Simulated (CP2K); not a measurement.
# Si2H6 (disilane): revPBE-D3(BJ)/TZV2P-MOLOPT-PBE-GTH (core potential)

What is the energy change on altering one bond length of Si2H6 (disilane) at revPBE-D3(BJ)/TZV2P-MOLOPT-PBE-GTH (core potential)? 

Program for the calculation: CP2K 2026.2.

### 1 The molecule

Si2H6: 8 atoms, total charge 0, spin state singlet. As SMILES, `[SiH3][SiH3]`. The coordinates come from a PBE0-D4/def2-TZVP relaxation.

Bond lengths: Si1–Si2 2.338 Å, Si1–H3 1.488 Å, Si1–H4 1.488 Å, Si1–H5 1.488 Å, Si2–H6 1.488 Å, Si2–H7 1.488 Å, Si2–H8 1.488 Å. Some angles: Si1–Si2–H6 110.3°, Si1–Si2–H7 110.3°, Si1–Si2–H8 110.3°, Si2–Si1–H3 110.3°, Si2–Si1–H4 110.3°, Si2–Si1–H5 110.3°, H6–Si2–H7 108.7°, H6–Si2–H8 108.7°, H7–Si2–H8 108.7°, H3–Si1–H4 108.7°.

### 2 A single-point energy at revPBE-D3(BJ)/TZV2P-MOLOPT-PBE-GTH (core potential)

File molecule.xyz:

```xyz
8

Si    -0.340500     0.490200    -1.004900
Si     0.363500    -0.504400     0.991000
H      0.833900     0.948200    -1.794900
H     -1.112900    -0.483900    -1.821900
H     -1.208000     1.664100    -0.717900
H      1.139000     0.468600     1.806300
H      1.228100    -1.680500     0.704000
H     -0.811000    -0.959200     1.782600
```

File run.inp:

```
&GLOBAL
 PROJECT run
 RUN_TYPE ENERGY
 PRINT_LEVEL MEDIUM
&END GLOBAL

&FORCE_EVAL
 METHOD QUICKSTEP
 &DFT
  BASIS_SET_FILE_NAME BASIS_MOLOPT_UZH
  POTENTIAL_FILE_NAME POTENTIAL_UZH
  CHARGE 0
  MULTIPLICITY 1
  &QS
   METHOD GPW
   EPS_DEFAULT 1.0E-10
  &END QS
  &MGRID
   CUTOFF 400
   REL_CUTOFF 50
   NGRIDS 4
  &END MGRID
  &POISSON
   PERIODIC NONE
   POISSON_SOLVER MULTIPOLE
  &END POISSON
  &SCF
   SCF_GUESS ATOMIC
   EPS_SCF 1.0E-06
   MAX_SCF 40
   &OT ON
    MINIMIZER DIIS
    PRECONDITIONER FULL_SINGLE_INVERSE
   &END OT
   &OUTER_SCF
    EPS_SCF 1.0E-06
    MAX_SCF 10
   &END OUTER_SCF
  &END SCF
  &XC
   &XC_FUNCTIONAL
    &PBE
     PARAMETRIZATION REVPBE
    &END PBE
   &END XC_FUNCTIONAL
   &VDW_POTENTIAL
    POTENTIAL_TYPE PAIR_POTENTIAL
    &PAIR_POTENTIAL
     TYPE DFTD3(BJ)
     PARAMETER_FILE_NAME dftd3.dat
     REFERENCE_FUNCTIONAL revPBE
     R_CUTOFF 15
    &END PAIR_POTENTIAL
   &END VDW_POTENTIAL
  &END XC
  &PRINT
   &MOMENTS
    PERIODIC F
    REFERENCE COM
    MAX_MOMENT 1
   &END MOMENTS
   &MO_CUBES
    NLUMO 3
    NHOMO -1
    WRITE_CUBE F
   &END MO_CUBES
   &HIRSHFELD OFF
   &END HIRSHFELD
  &END PRINT
 &END DFT
 &SUBSYS
  &CELL
   ABC [angstrom] 9.4 10.3 10.6
   PERIODIC NONE
  &END CELL
  &TOPOLOGY
   COORD_FILE_NAME molecule.xyz
   COORD_FILE_FORMAT XYZ
   &CENTER_COORDINATES
   &END CENTER_COORDINATES
  &END TOPOLOGY
  &KIND Si
   BASIS_SET TZV2P-MOLOPT-PBE-GTH-q4
   POTENTIAL GTH-PBE-q4
  &END KIND
  &KIND H
   BASIS_SET TZV2P-MOLOPT-PBE-GTH-q1
   POTENTIAL GTH-PBE-q1
  &END KIND
 &END SUBSYS
&END FORCE_EVAL
```

Started as:

```
OMP_NUM_THREADS=1 cp2k.psmp -i run.inp -o run.out
```

The program printed:

```text
CP2K| version string:                                       CP2K version 2026.2
[...]
 GLOBAL| Method name                                                        CP2K
[...]
 GLOBAL| Run type                                                         ENERGY
[...]
 DFT| Spin restricted Kohn-Sham (RKS) calculation                            RKS
 DFT| Multiplicity                                                             1
[...]
 DFT| Charge                                                                   0
[...]
 FUNCTIONAL| PBE:
[...]
 QS| Method:                                                                 GPW
[...]
 QS| Density cutoff [a.u.]:                                                200.0
[...]
 QS| Relative density cutoff [a.u.]:                                        25.0
[...]
                             - Atoms:                                          8
[...]
                             - Spherical basis functions:                    142
[...]
 Number of electrons:                                                         14
[...]
     1 OT DIIS     0.80E-01    1.3     0.11575100       -10.6606215267 -1.07E+01
[...]
    16 OT DIIS     0.80E-01    1.1     0.00000097       -11.4163375618 -2.42E-10
  *** SCF run converged in    16 steps ***
[...]
  Overlap energy of the core charge distribution:               0.00000005220644
  Self energy of the core charge distribution:                -28.95461344424838
  Core Hamiltonian energy:                                      7.27095089445615
  Hartree energy:                                              14.78816032715552
  Exchange-correlation energy:                                 -4.50855576614383
  Dispersion energy:                                           -0.01227962521599
  Total energy:                                               -11.41633756179009
[...]
                     Mulliken Population Analysis
 #  Atom  Element  Kind  Atomic population                           Net charge
       1     Si       1          3.738576                              0.261424
       2     Si       1          3.738578                              0.261422
       3     H        2          1.087287                             -0.087287
       4     H        2          1.087210                             -0.087210
       5     H        2          1.086929                             -0.086929
       6     H        2          1.087200                             -0.087200
       7     H        2          1.086940                             -0.086940
       8     H        2          1.087278                             -0.087278
 # Total charge                             14.000000                 -0.000000
[...]
  Dipole moment [Debye]
    X= -0.9235152E-04 Y=  0.9660156E-04 Z=  0.1230755E-03  Total=      0.0001817
[...]
 HOMO - LUMO gap [eV] :    6.813563
 ENERGY| Total FORCE_EVAL ( QS ) energy [hartree]            -11.416337561790090
[...]
```

It took 23 s on 1 thread of AMD EPYC 9R14 (Zen 4), shared host; peak memory 0.85 GiB.

### 3 The distorted shape, same level

File run.inp:

```
&FORCE_EVAL
  METHOD Quickstep
  &DFT
    BASIS_SET_FILE_NAME BASIS_MOLOPT_UZH
    POTENTIAL_FILE_NAME POTENTIAL_UZH
    # Quickstep
    &QS
      METHOD GPW
      EPS_DEFAULT 1.0E-10
    &END QS
    &MGRID
      CUTOFF 400
      REL_CUTOFF 50
      NGRIDS 4
    &END MGRID
    # no periodic images
    &POISSON
      PERIODIC NONE
      POISSON_SOLVER MULTIPOLE
    &END POISSON
    # self-consistent field
    &SCF
      SCF_GUESS ATOMIC
      EPS_SCF 1.0E-06
      MAX_SCF 150
      ADDED_MOS 5
      &DIAGONALIZATION
        ALGORITHM STANDARD
      &END DIAGONALIZATION
      &MIXING
        METHOD PULAY_MIXING
        ALPHA 0.2
        NBUFFER 4
      &END MIXING
    &END SCF
    # exchange and correlation
    &XC
      &XC_FUNCTIONAL
        &PBE
          PARAMETRIZATION REVPBE
        &END PBE
      &END XC_FUNCTIONAL
      &VDW_POTENTIAL
        POTENTIAL_TYPE PAIR_POTENTIAL
        &PAIR_POTENTIAL
          TYPE DFTD3(BJ)
          PARAMETER_FILE_NAME dftd3.dat
          REFERENCE_FUNCTIONAL revPBE
          R_CUTOFF 15
        &END PAIR_POTENTIAL
      &END VDW_POTENTIAL
    &END XC
    &PRINT
      &MOMENTS
        PERIODIC F
        REFERENCE COM
        MAX_MOMENT 1
      &END MOMENTS
      &MO ON
        ENERGIES T
        OCCUPATION_NUMBERS T
        NDIGITS 6
        &EACH
          QS_SCF 0
        &END EACH
        ADD_LAST NUMERIC
      &END MO
      &HIRSHFELD OFF
      &END HIRSHFELD
    &END PRINT
  &END DFT
  # atoms, cell and kinds
  &SUBSYS
    &CELL
      ABC 9.7 10.7 10.6
      PERIODIC NONE
    &END CELL
    &COORD
      Si    -0.080242     0.138019    -1.091003
      Si     0.623758    -0.856581     0.904897
      H      1.094158     0.596019    -1.881003
      H     -0.852642    -0.836081    -1.908003
      H     -1.208000     1.664100    -0.717900
      H      1.399258     0.116419     1.720197
      H      1.488358    -2.032681     0.617897
      H     -0.550742    -1.311381     1.696497
    &END COORD
    &TOPOLOGY
      &CENTER_COORDINATES
      &END CENTER_COORDINATES
    &END TOPOLOGY
    &KIND Si
      BASIS_SET TZV2P-MOLOPT-PBE-GTH-q4
      POTENTIAL GTH-PBE-q4
    &END KIND
    &KIND H
      BASIS_SET TZV2P-MOLOPT-PBE-GTH-q1
      POTENTIAL GTH-PBE-q1
    &END KIND
  &END SUBSYS
&END FORCE_EVAL
&GLOBAL
  PROJECT_NAME run
  RUN_TYPE ENERGY
  PRINT_LEVEL MEDIUM
&END GLOBAL
```

Started as:

```
OMP_NUM_THREADS=1 cp2k.psmp run.inp > run.out
```

The program printed, shortened:

```text
CP2K| version string:                                       CP2K version 2026.2
[...]
 GLOBAL| Method name                                                        CP2K
[...]
 GLOBAL| Run type                                                         ENERGY
[...]
 DFT| Spin restricted Kohn-Sham (RKS) calculation                            RKS
 DFT| Multiplicity                                                             1
[...]
 DFT| Charge                                                                   0
[...]
 FUNCTIONAL| PBE:
[...]
 QS| Method:                                                                 GPW
[...]
 QS| Density cutoff [a.u.]:                                                200.0
[...]
 QS| Relative density cutoff [a.u.]:                                        25.0
[...]
                             - Atoms:                                          8
[...]
                             - Spherical basis functions:                    142
[...]
 Number of electrons:                                                         14
[...]
     1 NoMix/Diag. 0.20E+00    1.2     0.63419410       -10.8651083338 -1.09E+01
[...]
    18 Pulay/Diag. 0.20E+00    1.3     0.00000089       -11.3842085700  1.46E-06
  *** SCF run converged in    18 steps ***
[...]
  Overlap energy of the core charge distribution:               0.00000004350511
  Self energy of the core charge distribution:                -28.95461344424838
  Core Hamiltonian energy:                                      7.09972051865153
  Hartree energy:                                              14.91837667594731
  Exchange-correlation energy:                                 -4.43389475293495
  Dispersion energy:                                           -0.01379761090040
  Total energy:                                               -11.38420856997977
[...]
                     Mulliken Population Analysis
 #  Atom  Element  Kind  Atomic population                           Net charge
       1     Si       1          3.737789                              0.262211
       2     Si       1          3.721310                              0.278690
       3     H        2          1.075631                             -0.075631
[...]
  Dipole moment [Debye]
    X=  0.3936717E+00 Y= -0.5327140E+00 Z= -0.1376961E-01  Total=      0.6625339
 ENERGY| Total FORCE_EVAL ( QS ) energy [hartree]            -11.384208569979771
[...]
```

Wall time 27 s (1 thread of AMD EPYC 9R14 (Zen 4), shared host); peak memory 1.2 GiB.

### 4 What came out

Level: revPBE-D3(BJ)/TZV2P-MOLOPT-PBE-GTH (core potential).

```
                                                          quantity          value
                                         first shape: total energy   -11.41634 Eh
                                        first shape: dipole moment         0.00 D
                                          first shape: HOMO energy       -7.23 eV
                                          first shape: LUMO energy       -0.42 eV
                                        first shape: HOMO–LUMO gap        6.81 eV
                                    first shape: dispersion energy  -32.24 kJ/mol
                                     distorted shape: total energy   -11.38421 Eh
                                    distorted shape: dipole moment         0.66 D
                                      distorted shape: HOMO energy       -7.19 eV
                                      distorted shape: LUMO energy       -1.52 eV
                                    distorted shape: HOMO–LUMO gap        5.67 eV
                                distorted shape: dispersion energy  -36.23 kJ/mol
energy change with the Si1–H5 bond stretched from 1.488 to 1.934 Å       0.874 eV
```

With the Si1–H5 bond stretched from 1.488 to 1.934 Å the energy rises by 0.87 eV (20.2 kcal/mol). The first shape isn't relaxed at this level, so the change isn't measured from a minimum.
